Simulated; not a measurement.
Antifluorite Na2Se, treated with HSE06 (PAW).

Numerical settings: plane-wave cutoff 460 eV, 6×6×6 k mesh, Fermi–Dirac smearing 0.01 eV, scalar-relativistic PAW data made under PBE.

The direct gap at Γ against volume; x = 100 ln(V/26.009 Å³). One gap is withheld.

```csv
V (Å³/atom),x,gap (eV)
24.902,-4.35,?
25.558,-1.75,3.055
26.009,0.00,3.000
26.868,3.25,2.899
27.523,5.66,2.827
```

Fit a straight line to the rows shown, give the volume deformation potential and predict the withheld gap.

Means of the 4 rows: x̄ = 1.790, ȳ = 2.9453 eV. Σ(x − x̄)(y − ȳ) = -1.0117 and Σ(x − x̄)² = 32.844, so the slope is -0.0308 eV per unit of x, and dE_g/d ln V = -3.1 eV. At x = -4.35: 2.9453 + (-0.0308) × (-4.35 − (1.790)) = 3.134 eV. The run gives 3.139 eV, 0.005 eV above the line.

Spin–orbit coupling is not included.
